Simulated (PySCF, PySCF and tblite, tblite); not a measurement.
**C6H11+: a path driven as ring inversion, and NMR exchange**

Aim: the barrier and rate of ring inversion in C6H11+ (`[CH+]1CCCCC1`), and what it does to NMR lines.

Computed with tblite 0.8.0 (tight binding) and PySCF 2.14.0 (DFT, with response routines of our own); each step states its level. Atoms count from 0 throughout.

### 1 The molecule as given

17 atoms, charge 1, multiplicity 1; geometry from: force field or distance geometry start.

Bonds of the start (Å): C0–C1 1.51, C0–C5 1.49, C0–H6 1.09, C1–C2 1.53, C1–H7 1.10, C1–H8 1.08, C2–C3 1.52, C2–H10 1.10, C2–H9 1.11, C3–C4 1.54, C3–H11 1.08, C3–H12 1.10, C4–C5 1.53, C4–H13 1.09, C4–H14 1.09, C5–H15 1.08, C5–H16 1.10.

### 2 GFN2-xTB relaxation, start minimum

What the job is given:

```
{"job": {"xc": "GFN2-xTB", "basis": "xTB", "kind": "relax"}, "charge": 1, "multiplicity": 1}
C      0.522900     1.232100     0.726300
C     -0.866300     1.263500     0.132200
C     -1.425200    -0.150000    -0.023900
C     -0.451600    -1.077800    -0.733300
C      0.878100    -1.143600     0.033100
C      1.494200     0.242600     0.193300
H      0.881800     2.118200     1.241100
H     -1.516800     1.852700     0.790500
H     -0.817200     1.761600    -0.828700
H     -2.371800    -0.097400    -0.595300
H     -1.691600    -0.559900     0.956300
H     -0.284400    -0.747600    -1.751600
H     -0.887200    -2.089400    -0.775300
H      0.721100    -1.594000     1.010300
H      1.575400    -1.785600    -0.507400
H      1.874200     0.604600    -0.755800
H      2.357300     0.182100     0.878300
```

Command:

```sh
$ OMP_NUM_THREADS=1 python ens_run.py task.json out
```

One launch serves the whole session.

Standard output:

```text
step      E/eV     max force
  0    -488.83225    3.173
  1    -489.08644    1.583
  2    -489.15582    0.863
  3    -489.19264    0.327
  4    -489.19985    0.188
  5    -489.20260    0.166
  6    -489.20656    0.192
  7    -489.21140    0.240
  8    -489.21536    0.167
  9    -489.21782    0.127
 10    -489.22014    0.150
 11    -489.22404    0.225
 12    -489.23045    0.325
 13    -489.23838    0.315
 14    -489.24576    0.207
 15    -489.25333    0.304
 16    -489.26144    0.349
 17    -489.27182    0.350
 18    -489.28170    0.247
 19    -489.28856    0.183
 20    -489.29293    0.149
 21    -489.29590    0.171
 22    -489.29817    0.133
 23    -489.29912    0.172
 24    -489.30102    0.107
 25    -489.30274    0.125
 26    -489.30618    0.141
 27    -489.30844    0.106
 28    -489.30982    0.096
 29    -489.31063    0.100
 30    -489.31171    0.091
 31    -489.31302    0.086
 32    -489.31427    0.064
 33    -489.31492    0.048
 34    -489.31517    0.043
 35    -489.31536    0.035
 36    -489.31556    0.030
 37    -489.31572    0.023
 38    -489.31586    0.028
 39    -489.31601    0.032
 40    -489.31623    0.041
 41    -489.31649    0.047
 42    -489.31672    0.038
 43    -489.31690    0.034
 44    -489.31702    0.026
 45    -489.31710    0.021
 46    -489.31715    0.019
 47    -489.31719    0.012
 48    -489.31721    0.012
 49    -489.31725    0.016
 50    -489.31728    0.013
 51    -489.31729    0.009
 52    -489.31731    0.008
 53    -489.31732    0.007
 54    -489.31733    0.007
 55    -489.31733    0.007
 56    -489.31734    0.005
 57    -489.31734    0.004
 58    -489.31734    0.003
 59    -489.31735    0.003
```

The energy fell by 0.485 eV, and the atoms moved 0.27 Å (root mean square).

### 3 Relaxed scan, ring torsion 2 driven

What the job is given:

```
{"job": {"xc": "GFN2-xTB", "basis": "xTB", "coordinate": [["t", [1, 2, 3, 4], 1.0]], "kind": "drive"}, "charge": 1, "multiplicity": 1}
C      0.550771     1.301134     0.381289
C     -0.869044     1.208722     0.223499
C     -1.441168    -0.182347    -0.018925
C     -0.438763    -1.057799    -0.763911
C      0.856309    -1.171664     0.033620
C      1.464318     0.203912     0.277186
H      0.970580     2.285519     0.566559
H     -1.360877     1.717290     1.068771
H     -1.130240     1.901791    -0.597499
H     -2.371104    -0.105401    -0.581345
H     -1.683724    -0.648351     0.937840
H     -0.229510    -0.623676    -1.743346
H     -0.861593    -2.048070    -0.922083
H      0.647656    -1.652915     0.990866
H      1.572209    -1.803139    -0.491420
H      2.179399     0.477016    -0.520786
H      2.137784     0.210007     1.149773
```

Standard output:

```text
point  coordinate     E/eV
  0     46.200     -489.28371
  1     32.900     -489.23766
  2     19.800     -489.21169
  3      6.700     -489.19526
  4     -6.400     -489.18205
  5    -19.400     -489.17133
  6    -32.300     -489.15469
  7    -45.200     -489.17012
  8    -57.800     -489.10663
```

The highest point is number 8, 4.1 kcal/mol above the first.

### 4 Relaxed scan, ring torsion 3 driven

What the job is given:

```
{"job": {"xc": "GFN2-xTB", "basis": "xTB", "coordinate": [["t", [2, 3, 4, 5], 1.0]], "kind": "drive"}, "charge": 1, "multiplicity": 1}
C      0.358736     1.303273     0.172839
C     -0.855442     0.958262     0.835581
C     -1.189228     0.165500    -0.499652
C     -0.489510    -1.186695    -0.511272
C      0.871941    -1.090478     0.203394
C      1.415419     0.323797    -0.005495
H      0.456136     2.279459    -0.290325
H     -0.810817     0.255802     1.660532
H     -1.545890     1.771922     1.031171
H     -0.967428     0.740480    -1.407982
H     -2.279371     0.084781    -0.484292
H     -0.345940    -1.512115    -1.541299
H     -1.102171    -1.934211    -0.007672
H      0.750532    -1.297781     1.265996
H      1.570603    -1.826216    -0.188846
H      1.914551     0.448514    -0.970954
H      2.188290     0.533494     0.747172
```

Standard output:

```text
point  coordinate     E/eV
  0    -16.600     -489.15723
  1     -1.700     -489.09794
  2     13.900     -489.07359
  3     29.300     -489.11926
  4     44.200     -489.19404
  5     58.600     -489.23226
```

The highest point is number 2, 1.9 kcal/mol above the first.

### 5 Relaxed scan, ring torsion 0 driven

What the job is given:

```
{"job": {"xc": "GFN2-xTB", "basis": "xTB", "coordinate": [["t", [5, 0, 1, 2], 1.0]], "kind": "drive"}, "charge": 1, "multiplicity": 1}
C      0.496653     1.277412     0.140613
C     -0.882581     1.189748     0.507059
C     -1.326030     0.006210    -0.463017
C     -0.488543    -1.219498    -0.171407
C      0.979321    -0.921659    -0.385408
C      1.417434     0.271963     0.573342
H      0.781540     1.933976    -0.675885
H     -1.056972     0.856372     1.528743
H     -1.479753     2.065658     0.264037
H     -1.217574     0.320930    -1.501047
H     -2.385249    -0.155303    -0.261184
H     -0.787372    -2.019624    -0.855314
H     -0.665260    -1.573465     0.845493
H      1.618023    -1.763872    -0.118512
H      1.179883    -0.651186    -1.422108
H      2.463622     0.494101     0.375369
H      1.265692    -0.062994     1.598368
```

Standard output:

```text
point  coordinate     E/eV
  0    -60.200     -489.19132
  1    -45.400     -489.14470
  2    -30.300     -489.22874
  3    -16.400     -489.29439
  4     -2.600     -489.31675
```

The highest point is number 1, 1.1 kcal/mol above the first.

### 6 Nudged elastic band, leg 1

What the job is given:

```
{"job": {"xc": "GFN2-xTB", "basis": "xTB", "kind": "neb"}, "charge": 1, "multiplicity": 1}
C      0.550771     1.301134     0.381289
C     -0.869044     1.208722     0.223499
C     -1.441168    -0.182347    -0.018925
C     -0.438763    -1.057799    -0.763911
C      0.856309    -1.171664     0.033620
C      1.464318     0.203912     0.277186
H      0.970580     2.285519     0.566559
H     -1.360877     1.717290     1.068771
H     -1.130240     1.901791    -0.597499
H     -2.371104    -0.105401    -0.581345
H     -1.683724    -0.648351     0.937840
H     -0.229510    -0.623676    -1.743346
H     -0.861593    -2.048070    -0.922083
H      0.647656    -1.652915     0.990866
H      1.572209    -1.803139    -0.491420
H      2.179399     0.477016    -0.520786
H      2.137784     0.210007     1.149773
```

Standard output:

```text
image   E - E0 / eV
  0       0.0000
  1       0.0357
  2       0.0738
  3       0.1197
  4       0.1435
  5       0.1753
  6       0.1301
```

The highest point is number 5, 4.0 kcal/mol above the first.

### 7 Saddle search, leg 1

What the job is given:

```
{"job": {"xc": "GFN2-xTB", "basis": "xTB", "kind": "saddle"}, "charge": 1, "multiplicity": 1}
C      0.419972     1.351339     0.304038
C     -0.894173     0.982240     0.725608
C     -1.226898     0.115249    -0.556382
C     -0.522758    -1.222488    -0.447432
C      0.905392    -1.082181     0.132123
C      1.413062     0.350308     0.025043
H      0.635736     2.382470     0.043732
H     -0.939836     0.291977     1.567437
H     -1.577613     1.813863     0.871233
H     -0.954284     0.645334    -1.471314
H     -2.312001     0.007030    -0.563296
H     -0.477730    -1.685209    -1.432963
H     -1.097509    -1.882082     0.203120
H      0.894873    -1.390093     1.178169
H      1.595672    -1.747351    -0.384518
H      1.900229     0.570128    -0.935636
H      2.237864     0.499466     0.741035
```

Standard output:

```text
step      E/eV     max force
  0    -489.14204   0.0564
  1    -489.14807   0.0664
  2    -489.15308   0.1727
  3    -489.15098   0.0341
  4    -489.15495   0.0509
  5    -489.16050   0.0541
  6    -489.16495   0.0325
  7    -489.16909   0.0844
  8    -489.16606   0.0212
  9    -489.16847   0.0254
 10    -489.17024   0.0280
 11    -489.17112   0.0190
 12    -489.17185   0.0366
 13    -489.17193   0.0215
 14    -489.17195   0.0042
 15    -489.17195   0.0014
lowest wavenumbers (cm-1): -113.7 112.6 260.6 398.0 489.6 579.4
```

Point group C1; 1 imaginary mode, 114i cm⁻¹, carried by C2, C1, C0, H6. Steps downhill from it reached both ends.

### 8 Nudged elastic band, leg 2

What the job is given:

```
{"job": {"xc": "GFN2-xTB", "basis": "xTB", "kind": "neb"}, "charge": 1, "multiplicity": 1}
C      0.362415     1.302608     0.171478
C     -0.851895     0.960661     0.835434
C     -1.188811     0.168123    -0.499247
C     -0.492343    -1.185707    -0.511027
C      0.870112    -1.092453     0.202296
C      1.416669     0.320615    -0.007249
H      0.462032     2.278164    -0.292383
H     -0.807658     0.258791     1.660854
H     -1.540515     1.775687     1.031432
H     -0.966418     0.742229    -1.408008
H     -2.279132     0.090339    -0.482210
H     -0.350599    -1.511989    -1.541059
H     -1.106107    -1.931605    -0.006401
H      0.749678    -1.299858     1.265042
H      1.566752    -1.829577    -0.190992
H      1.915534     0.443410    -0.973168
H      2.190329     0.528989     0.745092
```

Standard output:

```text
image   E - E0 / eV
  0       0.0000
  1       0.0552
  2       0.1179
  3       0.0978
  4       0.0333
  5      -0.0213
  6      -0.0455
```

The highest point is number 2, 2.7 kcal/mol above the first.

### 9 Saddle search, leg 2

What the job is given:

```
{"job": {"xc": "GFN2-xTB", "basis": "xTB", "kind": "saddle"}, "charge": 1, "multiplicity": 1}
C      0.329846     1.308654     0.175668
C     -0.930036     1.007115     0.771855
C     -1.148911     0.158538    -0.550568
C     -0.561932    -1.215383    -0.304978
C      0.950540    -1.118627    -0.030986
C      1.422077     0.351507     0.125119
H      0.458893     2.273463    -0.304087
H     -0.954947     0.342900     1.628322
H     -1.622344     1.835368     0.873430
H     -0.719034     0.614387    -1.455077
H     -2.228455     0.165651    -0.720374
H     -0.734215    -1.852816    -1.172496
H     -1.068271    -1.676991     0.543705
H      1.200774    -1.704902     0.849762
H      1.509926    -1.545098    -0.862430
H      2.143871     0.616223    -0.649578
H      1.952216     0.440011     1.082712
```

Standard output:

```text
step      E/eV     max force
  0    -489.06934   0.0509
  1    -489.07259   0.0892
  2    -489.07323   0.0338
  3    -489.07333   0.0121
  4    -489.07334   0.0022
lowest wavenumbers (cm-1): -157.1 122.2 265.4 365.0 501.3 609.9
```

Point group C1; 1 imaginary mode, 157i cm⁻¹, carried by C4, H13, H14, C5. Steps downhill from it reached both ends.

### 10 Nudged elastic band, leg 3

What the job is given:

```
{"job": {"xc": "GFN2-xTB", "basis": "xTB", "kind": "neb"}, "charge": 1, "multiplicity": 1}
C      0.496653     1.277412     0.140613
C     -0.882581     1.189748     0.507059
C     -1.326030     0.006210    -0.463017
C     -0.488543    -1.219498    -0.171407
C      0.979321    -0.921659    -0.385408
C      1.417434     0.271963     0.573342
H      0.781540     1.933976    -0.675885
H     -1.056972     0.856372     1.528743
H     -1.479753     2.065658     0.264037
H     -1.217574     0.320930    -1.501047
H     -2.385249    -0.155303    -0.261184
H     -0.787372    -2.019624    -0.855314
H     -0.665260    -1.573465     0.845493
H      1.618023    -1.763872    -0.118512
H      1.179883    -0.651186    -1.422108
H      2.463622     0.494101     0.375369
H      1.265692    -0.062994     1.598368
```

Standard output:

```text
image   E - E0 / eV
  0       0.0000
  1       0.0439
  2       0.0878
  3       0.0163
  4      -0.0477
  5      -0.0698
  6      -0.0846
```

The highest point is number 2, 2.0 kcal/mol above the first.

### 11 Saddle search, leg 3

What the job is given:

```
{"job": {"xc": "GFN2-xTB", "basis": "xTB", "kind": "saddle"}, "charge": 1, "multiplicity": 1}
C      0.551486     1.353064     0.267765
C     -0.873074     1.208416     0.320835
C     -1.374598    -0.073296    -0.431770
C     -0.489445    -1.267682    -0.140893
C      0.966376    -0.959066    -0.410501
C      1.438997     0.247466     0.480639
H      0.969318     2.303668    -0.049991
H     -1.150966     1.023229     1.367363
H     -1.404871     2.096698    -0.019878
H     -1.366054     0.164353    -1.496797
H     -2.404245    -0.268197    -0.137228
H     -0.797170    -2.087373    -0.796573
H     -0.626368    -1.613323     0.885210
H      1.607192    -1.808944    -0.181430
H      1.123186    -0.682874    -1.453295
H      2.482210     0.492664     0.290959
H      1.348025    -0.128803     1.505585
```

Standard output:

```text
step      E/eV     max force
  0    -489.14484   0.0335
  1    -489.14775   0.0403
  2    -489.14813   0.0122
  3    -489.14818   0.0028
lowest wavenumbers (cm-1): -258.9 102.1 286.6 389.9 448.6 539.9
```

Point group Cs; 1 imaginary mode, 259i cm⁻¹, carried by H6, C0, C1, C5. Steps downhill from it reached both ends.

### 12 Shieldings, start: BP86/pcSseg-1 in methanol

What the job is given:

```
{"job": {"kind": "nmr", "xc": "BP86", "basis": "pcSseg-1", "solvent": "methanol", "pop": false}, "charge": 1, "multiplicity": 1}
C      0.550771     1.301134     0.381289
C     -0.869044     1.208722     0.223499
C     -1.441168    -0.182347    -0.018925
C     -0.438763    -1.057799    -0.763911
C      0.856309    -1.171664     0.033620
C      1.464318     0.203912     0.277186
H      0.970580     2.285519     0.566559
H     -1.360877     1.717290     1.068771
H     -1.130240     1.901791    -0.597499
H     -2.371104    -0.105401    -0.581345
H     -1.683724    -0.648351     0.937840
H     -0.229510    -0.623676    -1.743346
H     -0.861593    -2.048070    -0.922083
H      0.647656    -1.652915     0.990866
H      1.572209    -1.803139    -0.491420
H      2.179399     0.477016    -0.520786
H      2.137784     0.210007     1.149773
```

Standard output:

```text
coarse grid: 13336 points
cycle   1  E = -234.8821948171  dE =  6.450e-01  |g| = 5.118e-01  |ddm| = 3.611e+00
cycle   2  E = -234.7268541125  dE =  1.553e-01  |g| = 9.081e-01  |ddm| = 1.190e+00
cycle   3  E = -234.9469568150  dE = -2.201e-01  |g| = 1.386e-01  |ddm| = 8.495e-01
cycle   4  E = -234.9518928724  dE = -4.936e-03  |g| = 4.832e-02  |ddm| = 1.454e-01
cycle   5  E = -234.9524858703  dE = -5.930e-04  |g| = 1.149e-02  |ddm| = 5.220e-02
cycle   6  E = -234.9525131823  dE = -2.731e-05  |g| = 4.148e-03  |ddm| = 1.187e-02
cycle   7  E = -234.9525172771  dE = -4.095e-06  |g| = 4.326e-04  |ddm| = 3.241e-03
final grid: 126344 points
cycle   8  E = -235.0032265013  dE = -6.277e-05  |g| = 5.965e-03  |ddm| = 3.299e-02
cycle   9  E = -235.0032131823  dE =  1.332e-05  |g| = 9.206e-03  |ddm| = 1.242e-02
cycle  10  E = -235.0032357587  dE = -2.258e-05  |g| = 4.787e-04  |ddm| = 7.648e-03
cycle  11  E = -235.0032358024  dE = -4.366e-08  |g| = 2.300e-04  |ddm| = 6.006e-04
cycle  12  E = -235.0032358150  dE = -1.258e-08  |g| = 5.630e-05  |ddm| = 1.900e-04
cycle  13  E = -235.0032358157  dE = -7.061e-10  |g| = 2.005e-05  |ddm| = 5.598e-05
converged SCF energy = -235.0032358157

GIAO shielding tensors (ppm)
atom      isotropic    diamagn.    paramagn.     s11        s22        s33       span
  0 C     -148.689     257.445    -406.134   -377.882   -221.134    152.948    530.831
  1 C      109.041     254.401    -145.361     53.156    113.154    160.812    107.655
  2 C      153.318     249.432     -96.114    141.476    155.663    162.816     21.341
  3 C      153.048     249.481     -96.433    146.140    146.618    166.386     20.246
  4 C      153.324     249.434     -96.111    141.475    155.670    162.826     21.351
  5 C      109.049     254.402    -145.353     53.155    113.180    160.812    107.657
  6 H       18.581      28.393      -9.812      8.418     21.925     25.402     16.984
  7 H       26.129      26.512      -0.383     21.585     25.354     31.448      9.863
  8 H       26.428      27.044      -0.617     22.153     25.169     31.960      9.807
  9 H       29.274      29.431      -0.157     24.575     27.770     35.477     10.902
 10 H       29.623      30.839      -1.216     25.744     27.852     35.274      9.530
 11 H       30.204      31.645      -1.440     25.605     28.655     36.354     10.749
 12 H       29.363      29.859      -0.495     24.795     27.882     35.412     10.617
 13 H       29.623      30.839      -1.216     25.743     27.853     35.275      9.532
 14 H       29.274      29.434      -0.160     24.575     27.770     35.478     10.902
 15 H       26.425      27.044      -0.619     22.152     25.167     31.956      9.804
 16 H       26.130      26.515      -0.384     21.583     25.357     31.452      9.869
```

Wall time 22 s (1 thread of Intel Xeon Platinum 8259CL at 2.50GHz, shared host); peak memory 0.7 GiB.

In short: HOMO -8.34 eV, LUMO -5.12 eV.

### 13 Shieldings, saddle of leg 2: BP86/pcSseg-1 in methanol

What the job is given:

```
{"job": {"kind": "nmr", "xc": "BP86", "basis": "pcSseg-1", "solvent": "methanol", "pop": false}, "charge": 1, "multiplicity": 1}
C      0.315773     1.298622     0.130713
C     -0.922937     1.031015     0.777435
C     -1.144173     0.161168    -0.536269
C     -0.556144    -1.214897    -0.300347
C      0.960279    -1.121311    -0.059092
C      1.421146     0.348068     0.163315
H      0.435891     2.228589    -0.414884
H     -0.920772     0.384619     1.647627
H     -1.619438     1.856263     0.874262
H     -0.746827     0.597731    -1.465700
H     -2.228368     0.167186    -0.680056
H     -0.746977    -1.844732    -1.170238
H     -1.049575    -1.679836     0.553642
H      1.239608    -1.745356     0.786560
H      1.502011    -1.502210    -0.923683
H      2.199309     0.620549    -0.549344
H      1.861195     0.414533     1.166060
```

Standard output:

```text
coarse grid: 13336 points
cycle   1  E = -234.8888249757  dE =  6.335e-01  |g| = 4.441e-01  |ddm| = 3.589e+00
cycle   2  E = -234.7977995030  dE =  9.103e-02  |g| = 7.353e-01  |ddm| = 9.663e-01
cycle   3  E = -234.9378260246  dE = -1.400e-01  |g| = 1.062e-01  |ddm| = 6.416e-01
cycle   4  E = -234.9404531309  dE = -2.627e-03  |g| = 3.788e-02  |ddm| = 1.059e-01
cycle   5  E = -234.9408209073  dE = -3.678e-04  |g| = 7.880e-03  |ddm| = 3.566e-02
cycle   6  E = -234.9408333918  dE = -1.248e-05  |g| = 3.422e-03  |ddm| = 8.242e-03
cycle   7  E = -234.9408363478  dE = -2.956e-06  |g| = 4.117e-04  |ddm| = 2.869e-03
final grid: 126344 points
cycle   8  E = -234.9928869134  dE = -6.370e-05  |g| = 6.798e-03  |ddm| = 3.718e-02
cycle   9  E = -234.9928696564  dE =  1.726e-05  |g| = 1.061e-02  |ddm| = 1.380e-02
cycle  10  E = -234.9928988061  dE = -2.915e-05  |g| = 6.336e-04  |ddm| = 8.550e-03
cycle  11  E = -234.9928988810  dE = -7.491e-08  |g| = 3.070e-04  |ddm| = 7.556e-04
cycle  12  E = -234.9928989057  dE = -2.464e-08  |g| = 5.995e-05  |ddm| = 2.741e-04
cycle  13  E = -234.9928989065  dE = -8.040e-10  |g| = 2.232e-05  |ddm| = 6.191e-05
converged SCF energy = -234.9928989065

GIAO shielding tensors (ppm)
atom      isotropic    diamagn.    paramagn.     s11        s22        s33       span
  0 C      -44.735     256.502    -301.237   -209.652    -79.911    155.357    365.008
  1 C      109.580     254.948    -145.368     81.394     87.559    159.787     78.393
  2 C      152.034     255.773    -103.739     56.384    160.424    239.294    182.910
  3 C      155.094     249.541     -94.447    138.260    152.697    174.324     36.065
  4 C      130.460     247.952    -117.491     56.824    160.997    173.559    116.735
  5 C      141.591     250.523    -108.931    111.755    154.715    158.304     46.549
  6 H       21.505      29.710      -8.205     16.647     23.379     24.488      7.841
  7 H       27.614      31.126      -3.513     23.727     26.531     32.583      8.856
  8 H       27.374      28.997      -1.624     23.851     24.285     33.984     10.133
  9 H       29.231      31.360      -2.129     24.379     27.263     36.050     11.671
 10 H       27.853      28.401      -0.548     21.059     24.958     37.541     16.482
 11 H       29.727      29.479       0.248     25.057     27.093     37.030     11.973
 12 H       29.894      30.681      -0.788     25.282     28.002     36.396     11.113
 13 H       28.073      29.389      -1.316     23.038     27.136     34.046     11.008
 14 H       28.273      29.508      -1.235     22.521     27.785     34.514     11.993
 15 H       28.214      29.122      -0.909     23.747     26.484     34.411     10.663
 16 H       28.403      27.834       0.569     24.363     25.546     35.300     10.937
```

Run time: 22 s. Hardware: 1 thread of Intel Xeon Platinum 8259CL at 2.50GHz, shared host; peak memory 0.7 GiB.

This run: HOMO -8.31 eV, LUMO -3.96 eV.

(Part 1 of 3 ends here.)
